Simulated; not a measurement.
Write a Python script for the program through its Python package that makes vertical and adiabatic energies of changing the electron count of AlH₄N, SMILES [NH2][AlH2]. Use (for the species named): r2SCAN, 6-31G* basis, multiplicity 1.

```xyz
6

N    -0.2053   -1.1553   -0.0852
Al   -0.0833    0.7894   -0.1257
H     0.6225   -1.5004   -0.4444
H    -0.2838   -1.3792    0.9003
H     0.1724    1.5433   -1.5255
H    -0.1804    1.6383    1.2343
```

Script `alh4n.py`:
```python
'''Vertical and adiabatic ionisation of AlH4N.'''

import itertools

import dft as az
from ase.data import atomic_numbers, covalent_radii
import numpy as np

BASIS_SET = '6-31G*'
FUNCTIONAL = 'r2scan'
CHARGE = 1

geometry = (
    az.Crystal.molecule()
    .atom('N', [-0.2053, -1.1553, -0.0852])
    .atom('Al', [-0.0833, 0.7894, -0.1257])
    .atom('H', [0.6225, -1.5004, -0.4444])
    .atom('H', [-0.2838, -1.3792, 0.9003])
    .atom('H', [0.1724, 1.5433, -1.5255])
    .atom('H', [-0.1804, 1.6383, 1.2343])
)

calc = geometry.calculation().basis(gaussian=BASIS_SET).functional(FUNCTIONAL)
symbols = [site.symbol for site in geometry.cartesian_sites]
start = np.array([site.position_ang for site in geometry.cartesian_sites], dtype=float)
data = calc.relax(force_tolerance=0.01, max_steps=100).run(threads=1).report
end = np.array(data['positions_ang'])

minimum = az.Crystal.molecule()
for symbol, place in zip(symbols, end):
    minimum = minimum.atom(symbol, place.tolist())
ion = (
    minimum.calculation()
    .basis(gaussian=BASIS_SET)
    .functional(FUNCTIONAL)
    .charge(CHARGE)  # electrons removed from the neutral system
    .spin('collinear', total=1)  # two spin channels
)
vertical = ion.run(threads=1).report
settled = ion.relax(force_tolerance=0.01, max_steps=80).run(threads=1).report
print(f'vertical ionisation energy   {vertical["free_energy_ev"] - data["free_energy_ev"]:.3f} eV')
print(f'adiabatic, no zero point     {settled["free_energy_ev"] - data["free_energy_ev"]:.3f} eV')
print(f'relaxation energy of the ion {vertical["free_energy_ev"] - settled["free_energy_ev"]:.3f} eV')
ionised = np.array(settled['positions_ang'])
# pairs closer than 1.2 times the sum of covalent radii, before or after
radius = [covalent_radii[atomic_numbers[s]] for s in symbols]
span = lambda where, i, j: np.linalg.norm(where[i] - where[j])
bonded = [(i, j) for i, j in itertools.combinations(range(len(symbols)), 2) if min(span(end, i, j), span(ionised, i, j)) < 1.2 * (radius[i] + radius[j])]
print('pair        before    after (A)')
for i, j in bonded:
    print(f'{symbols[i]}{i}-{symbols[j]}{j}'.ljust(10), f'{span(end, i, j):8.4f} {span(ionised, i, j):8.4f}')
for first, second in list(itertools.combinations(bonded, 2)):
    shared = set(first) & set(second)
    if shared and symbols[(j := shared.pop())] != 'H':
        i, k = sorted((set(first) | set(second)) - {j})
        u, v = ionised[i] - ionised[j], ionised[k] - ionised[j]
        angle = np.degrees(np.arccos(np.clip(u @ v / np.linalg.norm(u) / np.linalg.norm(v), -1, 1)))
        print(f'final angle {symbols[i]}{i}-{symbols[j]}{j}-{symbols[k]}{k}: {angle:.2f} deg')
```

```console
$ python alh4n.py
vertical ionisation energy   9.779 eV
adiabatic, no zero point     9.142 eV
relaxation energy of the ion 0.637 eV
pair        before    after (A)
N0-Al1       1.7780   1.9407
N0-H2        1.0128   1.0274
N0-H3        1.0128   1.0274
Al1-H4       1.5903   1.5718
Al1-H5       1.5903   1.5719
final angle Al1-N0-H2: 125.54 deg
final angle Al1-N0-H3: 125.58 deg
final angle N0-Al1-H4: 108.45 deg
final angle N0-Al1-H5: 108.40 deg
final angle H2-N0-H3: 108.89 deg
final angle H4-Al1-H5: 143.16 deg
```

The energies are electronic: no zero-point or thermal terms, and the basis set is short of its limit. The product may relax into another structure. Each relaxation finds its nearest minimum, which needn't be the lowest. It ran for 61 s on 1 thread of Arm Neoverse V1, with other jobs on the host, peak memory 0.23 GiB.
